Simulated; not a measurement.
C3H5ClO can be A, `C/C(Cl)=C\O`, or B, `ClCC1CO1`.

Computed with an electronic-structure code on PBE0-D4/def2-TZVP structures; ΔE is electronic, products minus reactants. CBS: MP2 limit from def2 TZ/QZ plus the TZ coupled-cluster correction, frozen cores. DFT in def2-TZVPP. B3LYP here is the variant with VWN-RPA as its local correlation; programs differ in this. One conformer a species, not always the lowest.

A:

```xyz
10

C     0.409   -1.141   -0.148
C     0.284    0.299   -0.492
Cl    1.184    0.791   -1.893
C    -0.428    1.225    0.145
O    -1.190    1.040    1.246
H     1.452   -1.407    0.044
H    -0.167   -1.406    0.743
H     0.054   -1.771   -0.969
H    -0.448    2.253   -0.194
H    -1.151    0.118    1.519
```

B:

```xyz
10

Cl    2.400   -0.436   -0.240
C     1.029    0.586    0.259
C    -0.192   -0.252    0.462
C    -1.153   -0.444   -0.614
O    -1.415    0.463    0.448
H     1.324    1.090    1.179
H     0.859    1.328   -0.520
H    -0.114   -1.015    1.234
H    -0.964    0.015   -1.582
H    -1.774   -1.335   -0.626
```

**Question.** Which is lower in electronic energy at CCSD(T)/CBS, and by how much? (Best estimate.)

**Answer.** Computed: A, by 14.7 kcal/mol.

**Question.** Give E(B) − E(A) in kcal/mol with CCSD(T)/def2-SVP, B3LYP, HF/def2-TZVPP, MP2/def2-TZVPP, PBE0-D4, r2SCAN-D4, CCSD/def2-TZVPP. (Best estimate.)

**Answer.** The program gave: CCSD(T)/def2-SVP 14.8, B3LYP 16.0, HF/def2-TZVPP 13.7, MP2/def2-TZVPP 13.5, PBE0-D4 13.5, r2SCAN-D4 14.5, CCSD/def2-TZVPP 13.4. None reverses the order clearly.

**Question.** Does the order hold for the free energy at 298.15 K (harmonic terms from PBE0-D4)? (Estimate.)

**Answer.** The program gave: Yes: G(B) − G(A) = +15.9 kcal/mol, for one conformer each.

Largest T1 diagnostic: 0.011.

From PBE to PBE0 (25 % exact exchange), in def2-TZVPP and without D4, E(B) − E(A) moves by −1.2 kcal/mol. Leaving LDA and LC-ωPBE aside and taking each functional with its dispersion term where it has one, the values, not all of them listed here, spread over 6.3 kcal/mol, from ωB97X-V to BLYP-D4. LDA lies +1.4 kcal/mol from PBE without D4.

Wall times of runs on species here (10 atoms): BLYP-D4/def2-TZVPP single point (2 runs), 1.8 to 1.9 s each; PBE0-D4/def2-TZVPP single point (2 runs), 2.3 to 2.5 s each; CCSD(T)/def2-SVP single point (2 runs), 3.4 to 3.9 s each; wB97X-V/def2-TZVPP single point (2 runs), 6 to 6.5 s each; PBE0-D4/def2-TZVP relaxation (2 runs), 18 to 22 s each; PBE0-D4/def2-TZVP vibrational analysis (2 runs), 2 min each. They ran on 4 threads of Arm Neoverse V1 or Intel Xeon Platinum 8259CL. The hosts were shared, so the times are rough. The program was a development build.
